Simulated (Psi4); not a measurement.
# U-r2SCAN/cc-pCVDZ (sweep point 2) run of SF (Monosulfur monofluoride)

Aim: the vertical doublet–quartet gap of SF (Monosulfur monofluoride) at U-r2SCAN/cc-pCVDZ (sweep point 2), from 2 runs. 

Program for the calculation: Psi4 1.11.

## 1. The structure to begin with

SF has 2 atoms, charge 0, and is taken as a doublet. SMILES: `F[S]`. The coordinates come from a PBE0-D4/def2-TZVP relaxation.

Bond lengths: F1–S2 1.594 Å.

## 2. The energy at U-r2SCAN/cc-pCVDZ (sweep point 2)

File input.in:

```
memory 1600 MB

molecule {
  0 2
  F      0.000000     0.000000     0.016120
  S      0.000000     0.000000     1.610410
  symmetry c1
}

set basis cc-pCVDZ
set reference uks
set puream true
set scf_type pk
set dft_radial_points 99
set dft_spherical_points 590
set maxiter 100

E, wfn = energy("r2scan", return_wfn=True)
```

On the command line:

```console
$ psi4 -n 1 input.in input.out
```

input.out:

```text
[...]
  Running in c1 symmetry.
[...]
  Nuclear repulsion =   47.796522801046237
[...]
  Multiplicity = 2
[...]
  Nalpha       = 13
  Nbeta        = 12
[...]
    Number of basis functions: 45
[...]
   @UKS iter   1:  -497.86917364242703   -1.92399e-01   7.83002e-03 ADIIS/DIIS
[...]
   @UKS iter   9:  -497.89061494387556   -1.97502e-09   4.76497e-07 DIIS
[...]
   @S^2 Observed:                7.544576600E-01
[...]
    Orbital Energies [Eh]
    ---------------------
    Alpha Occupied:
       1A    -88.614773     2A    -24.542147     3A     -7.922138
       4A     -5.871602     5A     -5.871579     6A     -5.852737
       7A     -1.209654     8A     -0.689218     9A     -0.469328
      10A     -0.455580    11A     -0.434538    12A     -0.275771
      13A     -0.229909
    Alpha Virtual:
      14A     -0.078117    15A      0.427656    16A      0.434431
      17A      0.468787    18A      0.471638    19A      0.499634
      20A      0.500593    21A      0.509983    22A      0.549240
      23A      0.750880    24A      1.189093    25A      1.203019
[...]
  @UKS Final Energy:  -497.89061494387556
   => Energetics <=
    Nuclear Repulsion Energy =             47.7965228010462369
    One-Electron Energy =                -783.9475130092215522
    Two-Electron Energy =                 274.3310218996089702
    DFT Exchange-Correlation Energy =     -36.0706466353092026
    Empirical Dispersion Energy =           0.0000000000000000
    VV10 Nonlocal Energy =                  0.0000000000000000
    Total Energy =                       -497.8906149438755619
[...]
 Multipole Moments:
 ------------------------------------------------------------------------------------
     Multipole            Electronic (a.u.)      Nuclear  (a.u.)        Total (a.u.)
 ------------------------------------------------------------------------------------
 L = 1.  Multiply by 2.5417464519 to convert [e a0] to [Debye]
 Dipole X            :         -0.0000000            0.0000000           -0.0000000
 Dipole Y            :         -0.0000000            0.0000000           -0.0000000
 Dipole Z            :         -0.6433618            0.9590779            0.3157161
 Magnitude           :                                                    0.3157161
[...]
```

Run time: 8.4 s. Hardware: 1 thread of Intel Xeon at 2.70GHz, shared host; peak memory 0.59 GiB.

## 3. The quartet, same level

File input.dat:

```
memory 1600 MB

molecule {
  0 4
  F      0.000000     0.000000     0.016120
  S      0.000000     0.000000     1.610410
  units angstrom
  symmetry c1
}

set basis cc-pCVDZ
set reference uks
set puream true
set scf_type pk
set dft_radial_points 99
set dft_spherical_points 590
set maxiter 100

e_tot, wfn = energy("r2scan", return_wfn=True)
```

On the command line:

```console
$ psi4 -n 1 input.dat output.dat
```

output.dat:

```text
[...]
  Running in c1 symmetry.
[...]
  Nuclear repulsion =   47.796522801046237
[...]
  Multiplicity = 4
[...]
  Nalpha       = 14
  Nbeta        = 11
[...]
    Number of basis functions: 45
[...]
   @UKS iter   1:  -497.76091989296418   -8.41453e-02   8.66618e-03 ADIIS/DIIS
[...]
   @UKS iter   8:  -497.79052675217946   -1.04894e-08   4.26621e-07 DIIS
[...]
   @S^2 Observed:                3.752748058E+00
[...]
    Orbital Energies [Eh]
    ---------------------
    Alpha Occupied:
       1A    -88.631619     2A    -24.514745     3A     -7.934355
       4A     -5.881780     5A     -5.881780     6A     -5.878947
       7A     -1.199590     8A     -0.720125     9A     -0.479249
      10A     -0.447946    11A     -0.447946    12A     -0.286684
      13A     -0.286684    14A     -0.112837
    Alpha Virtual:
      15A      0.400711    16A      0.425262    17A      0.425262
      18A      0.444078    19A      0.450981    20A      0.450981
      21A      0.502879    22A      0.502879    23A      0.723347
      24A      1.197925    25A      1.197925    26A      1.205030
[...]
  @UKS Final Energy:  -497.79052675217946
   => Energetics <=
    Nuclear Repulsion Energy =             47.7965228010462369
    One-Electron Energy =                -783.8968354684627684
    Two-Electron Energy =                 274.4218981094124388
    DFT Exchange-Correlation Energy =     -36.1121121941753103
    Empirical Dispersion Energy =           0.0000000000000000
    VV10 Nonlocal Energy =                  0.0000000000000000
    Total Energy =                       -497.7905267521794599
[...]
 Multipole Moments:
 ------------------------------------------------------------------------------------
     Multipole            Electronic (a.u.)      Nuclear  (a.u.)        Total (a.u.)
 ------------------------------------------------------------------------------------
 L = 1.  Multiply by 2.5417464519 to convert [e a0] to [Debye]
 Dipole X            :          0.0000000            0.0000000            0.0000000
 Dipole Y            :          0.0000000            0.0000000            0.0000000
 Dipole Z            :         -0.6762943            0.9590779            0.2827836
 Magnitude           :                                                    0.2827836
[...]
```

It took 11 s on 1 thread of Intel Xeon at 2.70GHz, shared host; peak memory 0.6 GiB.

## 4. Outcome

At U-r2SCAN/cc-pCVDZ (sweep point 2):

```
                                        quantity          value
                           doublet: total energy  -497.89061 Eh
                          doublet: dipole moment         0.80 D
     doublet: HOMO energy (highest over α and β)       -5.87 eV
      doublet: LUMO energy (lowest over α and β)       -5.05 eV
                                   doublet: ⟨S²⟩          0.754
                           quartet: total energy  -497.79053 Eh
                          quartet: dipole moment         0.72 D
     quartet: HOMO energy (highest over α and β)       -3.07 eV
                                   quartet: ⟨S²⟩          3.753
vertical energy of the quartet above the doublet       2.724 eV
```

**Reading.** At this shape the quartet lies 2.72 eV (263 kJ/mol) above the doublet.
